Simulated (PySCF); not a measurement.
Isomers of C5H3Cl, mass 97.992 u with the commonest isotopes. Computed with PySCF 2.14.0, PBE0-D3(BJ)/def2-SVP geometry optimisation, gas phase. One conformer each, none proved a minimum here; rigid rotors.

Question: Order these by out-of-plane moment Σ m c² = (Ia + Ib − Ic)/2, smallest first.
A. `C1([C@H](C=1)C#C)Cl`
B. `C#CC(Cl)C#C`
C. `C#CC#CCCl`

Answer: C (1.60 u·Å²), B (8.21 u·Å²), A (10.76 u·Å²).

Question: Order these by rotational constant B, smallest first.
A. `C#CC(Cl)C#C`
B. `C#CC#CCCl`
C. `C#C[C@H]1C=C1Cl`

Answer: B (966.8 MHz), C (1666 MHz), A (2785 MHz).

Question: Order these by rotational constant A, smallest first.
A. `C#CC(Cl)C#C`
B. `C1=C(Cl)[C@H]1C#C`
C. `C#CC#CCCl`

Answer: A (3043 MHz), B (6668 MHz), C (15745 MHz).

| SMILES | point group | Ia (u·Å²) | Ib (u·Å²) | Ic (u·Å²) | κ | μa (D) | μb (D) | μc (D) |
| --- | --- | --- | --- | --- | --- | --- | --- | --- |
| C#CC(Cl)C#C | Cs | 166.07 | 181.49 | 331.15 | 0.66 | 0.01 | 1.54 | 0.60 |
| C#C[C@H]1C=C1Cl | C1 | 75.79 | 303.31 | 357.59 | -0.90 | 0.07 | 0.88 | 0.25 |
| C#CC#CCCl | Cs | 32.10 | 522.74 | 551.63 | -0.99 | 0.75 | 1.39 | 0.01 |

Time and hardware: 3 timed runs behind this (PBE0-D3(BJ)/def2-SVP geometry optimisation; inputs of 9 atoms) took 14 to 29 s of wall time each, on one thread of Arm Neoverse V1 (where recorded). Some hosts were shared, so the times are rough.
